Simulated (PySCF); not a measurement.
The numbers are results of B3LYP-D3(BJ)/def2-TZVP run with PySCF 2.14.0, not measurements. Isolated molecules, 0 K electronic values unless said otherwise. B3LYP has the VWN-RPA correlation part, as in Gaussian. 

Reference species (SMILES): `FC` (neutral, multiplicity 1).

| Property | Result |
|---|---|
| dipole moment | 1.87 D |

Changed species: `FC(F)F` (whole molecule; the reference has whole molecule).

Q: Give the shifts of the dipole moment.

A: the dipole moment drops by 0.27 D, to 1.60 D.
